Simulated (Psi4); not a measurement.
# CH4BO (SMILES [BH]OC) at UPKZB/aug-pcseg-0 (density fitting)

What is the vertical doublet–quartet gap of CH4BO at UPKZB/aug-pcseg-0 (density fitting)? 

Program for the calculation: Psi4 1.11.

2 further runs of the same task are left out: 1 that didn't finish, 1 set aside as unsound or not needed.

### Step 1. Starting point

CH4BO has 7 atoms, charge 0, and is taken as a doublet. SMILES: `[BH]OC`. The coordinates come from a PBE0-D4/def2-TZVP relaxation. This is one conformer, not always the lowest.

Bond lengths: B1–O2 1.320 Å, O2–C3 1.426 Å, B1–H4 1.207 Å, C3–H5 1.093 Å, C3–H6 1.090 Å, C3–H7 1.090 Å. Angles: B1–O2–C3 124.1°, O2–B1–H4 124.7°, O2–C3–H5 110.9°, O2–C3–H6 108.4°, O2–C3–H7 108.4°, H5–C3–H6 109.9°, H5–C3–H7 109.9°, H6–C3–H7 109.2°.

### Step 2. Energy and gradient at UPKZB/aug-pcseg-0 (density fitting)

File run.py:

```python
import psi4

psi4.set_memory(1600000000)
psi4.set_num_threads(1)
psi4.core.set_output_file('run.log', False)

geom = psi4.geometry("""
0 2
B     -1.319600    -1.025700    -0.172900
O     -0.272400    -0.707100     0.564500
C      0.642200     0.338600     0.243900
H     -1.628500    -0.474200    -1.201600
H      0.357800     0.834000    -0.687600
H      0.643000     1.059300     1.062300
H      1.638900    -0.092800     0.145600
symmetry c1
""")

psi4.set_options({
    'basis': 'aug-pcseg-0',
    'reference': 'uks',
    'scf_type': 'disk_df',
})

E, wfn = psi4.gradient('pkzb', molecule=geom, return_wfn=True)
print('gradient / Eh bohr^-1')
print(E.np.round(6))
print(f'energy = {wfn.energy():.10f} Eh')
```

The run is started by

```console
$ python run.py
```

run.log:

```text
[...]
  Running in c1 symmetry.
[...]
  Nuclear repulsion =   64.636182110939899
[...]
  Multiplicity = 2
[...]
  Nalpha       = 12
  Nbeta        = 11
[...]
    Number of basis functions: 51
[...]
   @DF-UKS iter   1:  -139.63271643524644   -2.75899e-01   1.43006e-02 ADIIS/DIIS
[...]
   @DF-UKS iter  12:  -139.87994873635523   -1.30740e-12   5.96942e-09 DIIS
[...]
   @S^2 Observed:                7.524713820E-01
[...]
    Orbital Energies [Eh]
    ---------------------
    Alpha Occupied:
       1A    -18.839886     2A     -9.982846     3A     -6.573559
       4A     -1.007356     5A     -0.673829     6A     -0.508014
       7A     -0.443861     8A     -0.439377     9A     -0.383908
      10A     -0.309646    11A     -0.307758    12A     -0.150197
    Alpha Virtual:
      13A     -0.053293    14A     -0.015915    15A      0.015244
      16A      0.022255    17A      0.024356    18A      0.035421
      19A      0.051920    20A      0.062802    21A      0.062948
      22A      0.088605    23A      0.113740    24A      0.114966
      25A      0.126286    26A      0.158343    27A      0.171215
[...]
  @DF-UKS Final Energy:  -139.87994873635523
   => Energetics <=
    Nuclear Repulsion Energy =             64.6361821109398988
    One-Electron Energy =                -316.3161615015112602
    Two-Electron Energy =                 130.9313516055219111
    DFT Exchange-Correlation Energy =     -19.1313209513057956
    Empirical Dispersion Energy =           0.0000000000000000
    VV10 Nonlocal Energy =                  0.0000000000000000
    Total Energy =                       -139.8799487363552316
[...]
 Multipole Moments:
 ------------------------------------------------------------------------------------
     Multipole            Electronic (a.u.)      Nuclear  (a.u.)        Total (a.u.)
 ------------------------------------------------------------------------------------
 L = 1.  Multiply by 2.5417464519 to convert [e a0] to [Debye]
 Dipole X            :         -2.1832375            2.8663415            0.6831041
 Dipole Y            :         -2.5115600            3.3377730            0.8262130
 Dipole Z            :          0.7844565           -1.0806841           -0.2962276
 Magnitude           :                                                    1.1122094
[...]
  -Total Gradient:
     Atom            X                  Y                   Z
    ------   -----------------  -----------------  -----------------
       1        0.051053458939     0.025990316724     0.022802155322
       2       -0.013815042154     0.015105716907    -0.033994428071
       3       -0.030450270732    -0.027650550234     0.001655893990
       4        0.002083199996    -0.003365132917     0.006494229178
       5        0.003239671102    -0.006517601871     0.011717577575
       6       -0.000570358685    -0.008174028263    -0.009432317746
       7       -0.011601376354     0.004584417478     0.000724608011
[...]
```

On the terminal:

```text
gradient / Eh bohr^-1
[[ 0.051053  0.02599   0.022802]
 [-0.013815  0.015106 -0.033994]
 [-0.03045  -0.027651  0.001656]
 [ 0.002083 -0.003365  0.006494]
 [ 0.00324  -0.006518  0.011718]
 [-0.00057  -0.008174 -0.009432]
 [-0.011601  0.004584  0.000725]]
energy = -139.8799487364 Eh
```

Run time: 14 s. Hardware: 1 thread of Intel Xeon Platinum 8488C (Sapphire Rapids), shared host; peak memory 0.76 GiB.

### Step 3. The quartet, same level

File calc.dat:

```
memory 1600 mb

molecule molecule1 {
  0 4
  B
  O 1 1.319808
  C 2 1.425751 1 124.08362
  H 1 1.207392 2 124.6639 3 -0.0043
  H 3 1.092702 2 110.93138 1 0.00606
  H 3 1.090499 5 109.89691 2 -119.91651
  H 3 1.090495 6 109.17339 5 120.60492
  symmetry c1
}

set {
  basis     aug-pcseg-0
  reference uks
  scf_type  disk_df
}

e, wfn = gradient('pkzb', return_wfn=True)
```

The run is started by

```console
$ psi4 -n 1 calc.dat calc.out
```

calc.out, shortened:

```text
[...]
  Running in c1 symmetry.
[...]
  Nuclear repulsion =   64.636177231668938
[...]
  Multiplicity = 4
[...]
  Nalpha       = 13
  Nbeta        = 10
[...]
    Number of basis functions: 51
[...]
   @DF-UKS iter   1:  -139.43869620855489   -8.18794e-02   1.04453e-02 ADIIS/DIIS
[...]
   @DF-UKS iter  19:  -139.63381576500723    9.66338e-13   6.62108e-09 DIIS
[...]
   @S^2 Observed:                3.752541520E+00
[...]
  @DF-UKS Final Energy:  -139.63381576500723
   => Energetics <=
    Nuclear Repulsion Energy =             64.6361772316689382
    One-Electron Energy =                -315.2471238317987741
    Two-Electron Energy =                 130.0479730057774361
    DFT Exchange-Correlation Energy =     -19.0708421706548208
    Empirical Dispersion Energy =           0.0000000000000000
    VV10 Nonlocal Energy =                  0.0000000000000000
    Total Energy =                       -139.6338157650072276
[...]
 Multipole Moments:
 ------------------------------------------------------------------------------------
     Multipole            Electronic (a.u.)      Nuclear  (a.u.)        Total (a.u.)
 ------------------------------------------------------------------------------------
 L = 1.  Multiply by 2.5417464519 to convert [e a0] to [Debye]
 Dipole X            :          0.0000630            0.0001029            0.0001658
 Dipole Y            :          2.3787249           -3.7937840           -1.4150591
 Dipole Z            :         -1.0090743            2.4762322            1.4671579
 Magnitude           :                                                    2.0383681
[...]
  -Total Gradient:
     Atom            X                  Y                   Z
    ------   -----------------  -----------------  -----------------
       1       -0.000003371010    -0.082432510483     0.165775422075
       2        0.000001562735     0.028705144910    -0.116761565215
       3        0.000008130110     0.001365856234    -0.048905475301
       4        0.000002089872     0.036044445993     0.001641552924
       5       -0.000004056777     0.009406773755     0.010127381555
       6       -0.014017013860     0.003455075134    -0.005973268845
       7        0.014012618264     0.003457802664    -0.005969682181
[...]
```

Wall time 19 s (1 thread of Intel Xeon Platinum 8488C (Sapphire Rapids), shared host); peak memory 0.76 GiB.

### Step 4. What came out

Level: UPKZB/aug-pcseg-0 (density fitting).

```
                                        quantity          value
                           doublet: total energy  -139.87995 Eh
                          doublet: dipole moment         2.83 D
     doublet: HOMO energy (highest over α and β)       -4.09 eV
      doublet: LUMO energy (lowest over α and β)       -1.86 eV
                                   doublet: ⟨S²⟩          0.752
               doublet: largest force on an atom     3.171 eV/Å
                           quartet: total energy  -139.63382 Eh
                          quartet: dipole moment         5.18 D
     quartet: HOMO energy (highest over α and β)       -2.14 eV
                                   quartet: ⟨S²⟩          3.753
               quartet: largest force on an atom     9.520 eV/Å
vertical energy of the quartet above the doublet       6.698 eV
```

At this shape the quartet lies 6.70 eV (646 kJ/mol) above the doublet. The largest force (doublet) is 3.17 eV/Å: the shape isn't a stationary point for this species at this level.
